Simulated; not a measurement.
C4H5ClO can be A, `C/C(C=O)=C\Cl`, or B, `C=C(Cl)C(C)=O`.

Program: an electronic-structure code. Geometries: PBE0-D4/def2-TZVP. ΔE: electronic, gas phase. CBS: MP2 limit from def2 TZ/QZ plus the TZ coupled-cluster correction, frozen cores. DFT in def2-TZVPP. B3LYP here is the variant with VWN-RPA as its local correlation; programs differ in this. Each species was taken in one conformer, which may not be the lowest.

(1) Which isomer does CCSD(T)/CBS put lower? Give the gap. (An estimate is asked.)

(2) Give E(B) − E(A) in kcal/mol with CCSD(T)/def2-TZVPP, B3LYP, MP2/def2-TZVPP, B2PLYP, ωB97M-V, CCSD/def2-TZVPP, PBE-D4. (Best estimate.)

Largest T1 diagnostic: 0.013.

Answers

(1) Computed: A, by 0.2 kcal/mol. So small a gap doesn't settle the order.

(2) The calculation gave: CCSD(T)/def2-TZVPP 0.5, B3LYP 1.7, MP2/def2-TZVPP 1.2, B2PLYP 1.4, ωB97M-V 0.2, CCSD/def2-TZVPP 0.4, PBE-D4 2.1. None reverses the order clearly.

Wall times of runs on species here: CCSD(T)/def2-TZVPP single point (2 runs), 3.9 to 4.7 min each. They ran on 4 threads of Arm Neoverse V1 or Arm Neoverse V2. Shared hosts; development build.
